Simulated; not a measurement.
`C=C=CCF` → `CC1=C(F)C1`  (isomerisation)

Computed with an electronic-structure code on PBE0-D4/def2-TZVP structures; ΔE is electronic, products minus reactants. CCSD(T)/CBS is the MP2 limit (def2-TZVPP, def2-QZVPP) plus CCSD(T) − MP2 in def2-TZVPP, frozen cores. DFT in def2-TZVPP. B3LYP here is the variant with VWN-RPA as its local correlation; programs differ in this. HSE06 is defined as in plane-wave codes. Each species was taken in one conformer, which may not be the lowest.

```json
{"level": "LDA (SPW92)", "ΔE (kJ/mol)": "60.5", "difference from CCSD(T)/CBS": "-28.6"}
{"level": "PBE-D4", "ΔE (kJ/mol)": "74.0", "difference from CCSD(T)/CBS": "-15.1"}
{"level": "revPBE-D4", "ΔE (kJ/mol)": "75.9", "difference from CCSD(T)/CBS": "-13.2"}
{"level": "BLYP-D4", "ΔE (kJ/mol)": "101.4", "difference from CCSD(T)/CBS": "12.3"}
{"level": "r2SCAN-D4", "ΔE (kJ/mol)": "83.2", "difference from CCSD(T)/CBS": "-5.9"}
{"level": "B3LYP-D4", "ΔE (kJ/mol)": "96.7", "difference from CCSD(T)/CBS": "7.6"}
{"level": "r2SCAN0-D4", "ΔE (kJ/mol)": "77.7", "difference from CCSD(T)/CBS": "-11.4"}
{"level": "HSE06-D4", "ΔE (kJ/mol)": "71.5", "difference from CCSD(T)/CBS": "-17.6"}
{"level": "BHLYP-D4", "ΔE (kJ/mol)": "97.0", "difference from CCSD(T)/CBS": "7.9"}
{"level": "CAM-B3LYP-D4", "ΔE (kJ/mol)": "91.0", "difference from CCSD(T)/CBS": "1.9"}
{"level": "ωB97X-V", "ΔE (kJ/mol)": "75.9", "difference from CCSD(T)/CBS": "-13.2"}
{"level": "ωB97M-V", "ΔE (kJ/mol)": "84.8", "difference from CCSD(T)/CBS": "-4.3"}
{"level": "B2PLYP", "ΔE (kJ/mol)": "91.3", "difference from CCSD(T)/CBS": "2.2"}
{"level": "PBE-QIDH", "ΔE (kJ/mol)": "69.1", "difference from CCSD(T)/CBS": "-20.0"}
{"level": "PBE", "ΔE (kJ/mol)": "74.3", "difference from CCSD(T)/CBS": "-14.8"}
{"level": "revPBE", "ΔE (kJ/mol)": "76.8", "difference from CCSD(T)/CBS": "-12.3"}
{"level": "BLYP", "ΔE (kJ/mol)": "102.2", "difference from CCSD(T)/CBS": "13.1"}
{"level": "r2SCAN", "ΔE (kJ/mol)": "83.3", "difference from CCSD(T)/CBS": "-5.8"}
{"level": "PBE0", "ΔE (kJ/mol)": "71.3", "difference from CCSD(T)/CBS": "-17.8"}
{"level": "B3LYP", "ΔE (kJ/mol)": "97.3", "difference from CCSD(T)/CBS": "8.2"}
{"level": "r2SCANh", "ΔE (kJ/mol)": "81.0", "difference from CCSD(T)/CBS": "-8.1"}
{"level": "r2SCAN0", "ΔE (kJ/mol)": "77.7", "difference from CCSD(T)/CBS": "-11.4"}
{"level": "HSE06", "ΔE (kJ/mol)": "71.8", "difference from CCSD(T)/CBS": "-17.3"}
{"level": "BHLYP", "ΔE (kJ/mol)": "97.3", "difference from CCSD(T)/CBS": "8.2"}
{"level": "LC-ωPBE", "ΔE (kJ/mol)": "59.5", "difference from CCSD(T)/CBS": "-29.6"}
{"level": "RPA@PBE/def2-TZVPP", "ΔE (kJ/mol)": "87.3", "difference from CCSD(T)/CBS": "-1.8"}
{"level": "HF/def2-SVP", "ΔE (kJ/mol)": "95.7", "difference from CCSD(T)/CBS": "6.6"}
{"level": "CCSD/def2-SVP", "ΔE (kJ/mol)": "73.5", "difference from CCSD(T)/CBS": "-15.6"}
{"level": "CCSD(T)/def2-SVP", "ΔE (kJ/mol)": "71.6", "difference from CCSD(T)/CBS": "-17.5"}
{"level": "HF/def2-TZVPP", "ΔE (kJ/mol)": "108.3", "difference from CCSD(T)/CBS": "19.2"}
{"level": "MP2/def2-TZVPP", "ΔE (kJ/mol)": "73.1", "difference from CCSD(T)/CBS": "-16.0"}
{"level": "SCS-MP2/def2-TZVPP", "ΔE (kJ/mol)": "81.7", "difference from CCSD(T)/CBS": "-7.4"}
{"level": "CCSD/def2-TZVPP", "ΔE (kJ/mol)": "89.5", "difference from CCSD(T)/CBS": "0.4"}
{"level": "CCSD(T)/def2-TZVPP", "ΔE (kJ/mol)": "87.9", "difference from CCSD(T)/CBS": "-1.2"}
{"level": "HF/def2-QZVPP", "ΔE (kJ/mol)": "108.2", "difference from CCSD(T)/CBS": "19.1"}
{"level": "MP2/def2-QZVPP", "ΔE (kJ/mol)": "73.8", "difference from CCSD(T)/CBS": "-15.3"}
{"level": "SCS-MP2/def2-QZVPP", "ΔE (kJ/mol)": "82.3", "difference from CCSD(T)/CBS": "-6.8"}
{"level": "HF/CBS(def2)", "ΔE (kJ/mol)": "108.2", "difference from CCSD(T)/CBS": "19.1"}
{"level": "MP2/CBS(def2)", "ΔE (kJ/mol)": "74.3", "difference from CCSD(T)/CBS": "-14.8"}
{"level": "CCSD/CBS(def2)", "ΔE (kJ/mol)": "90.8", "difference from CCSD(T)/CBS": "1.7"}
{"level": "CCSD(T)/CBS", "ΔE (kJ/mol)": "89.1", "difference from CCSD(T)/CBS": "0"}
```

Largest T1 diagnostic among the species: 0.012.

From r2SCAN to r2SCAN0 (25 % exact exchange), in def2-TZVPP and without D4, ΔE moves by −5.6 kJ/mol. In def2-TZVPP, CCSD(T) changes the Hartree–Fock value by −20.4 kJ/mol (the triples alone add −1.6 kJ/mol) and MP2 changes it by −35.2 kJ/mol.

CCSD(T)/CBS has its own doubt, a few kJ/mol and more with outer-core shells, so smaller differences from it don't rank the levels.

Wall times of runs on species here (10 atoms): BLYP-D4/def2-TZVPP single point (2 runs), 1.5 to 2.6 s each; PBE0-D4/def2-TZVPP single point (2 runs), 2 to 3.3 s each; B3LYP-D4/def2-TZVPP single point (2 runs), 3.2 to 5.5 s each; CCSD(T)/def2-SVP single point (2 runs), 3.7 to 6.5 s each; MP2/def2-QZVPP single point (2 runs), 19 to 28 s each; PBE0-D4/def2-TZVP vibrational analysis (2 runs), 1.7 to 3.1 min each. They ran on 2 to 4 threads of Arm Neoverse V1 (where recorded). Some hosts were shared, so the times are rough. The program was a development build.
